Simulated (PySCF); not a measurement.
# Simulated absorption spectrum

Compound: C3H2ClNS.
InChI=1S/C3H2ClNS/c4-3-1-5-6-2-3/h1-2H

Theory: TDDFT CAM-B3LYP/def2-SVPD, vertical, gas phase, core orbitals frozen in the response (PySCF). Isolated species at its PBE0-D3(BJ)/def2-SVP geometry, gas phase.

Broadening: Gaussians 0.5 eV wide at half height, area fixed by f = 4.319×10⁻⁹ ∫ε dν̃. The width is an assumption, not a result. The curve ends short of the highest state used, and states not computed would add to its high-energy end.

(E (eV), ε (L mol⁻¹ cm⁻¹)): (4.65, 14), (4.71, 36), (4.77, 87), (4.83, 192), (4.90, 438), (4.96, 816), (5.02, 1402), (5.08, 2225), (5.15, 3447), (5.21, 4602), (5.27, 5675), (5.34, 6556), (5.40, 6813), (5.46, 6548), (5.52, 5827), (5.59, 4628), (5.65, 3525), (5.71, 2541), (5.77, 1788), (5.84, 1263), (5.90, 1103), (5.96, 1163), (6.02, 1376), (6.09, 1708), (6.15, 1967), (6.21, 2123), (6.27, 2130), (6.34, 1941), (6.40, 1652), (6.46, 1307), (6.52, 973), (6.59, 672), (6.65, 540), (6.71, 561), (6.77, 778), (6.84, 1349)

(1) Where are the band maxima, and which computed states make them?

(2) Coming from long wavelengths, where does ε first pass 100 L mol⁻¹ cm⁻¹?

(3) On this curve, what absorbance would a 10⁻³ mol/L sample give at 266 nm over a 1 cm path?

Results:

(1) 230 nm (5.40 eV), ε about 6800, made up of S1 (99%); 199 nm (6.24 eV), ε about 2100, made up of S4 (99%) (ε in L mol⁻¹ cm⁻¹; maxima over ε = 5, shares over 10%). At its high-energy end, 6.84 eV, the curve is still rising (ε about 1300, from S7 and S8). The states used: S1 5.40 eV (f 0.125); S2 5.72 eV (f 0.0032); S3 5.98 eV (f 0.0001); S4 6.25 eV (f 0.039); S5 6.65 eV (f 0.0006); S6 6.94 eV (f 0.0001); S7 7.11 eV (f 0.0083); S8 7.26 eV (f 0.128); S9 7.34 eV (f 0.0031); S10 7.44 eV (f 0.085).

(2) At about 259 nm (4.78 eV), 0.62 eV below S1.

(3) 266 nm is 4.661 eV, where ε is about 17 L mol⁻¹ cm⁻¹, so A = ε c l ≈ 0.017 (Beer–Lambert, with the gas-phase spectrum and the assumed width).

The vertical ionisation energy (ΔSCF) is 9.60 eV, 2.16 eV above S10.

Run time: the TDDFT CAM-B3LYP/def2-SVPD run behind this (8 atoms in its input) needed 68 s of wall time on one thread (processor not recorded).
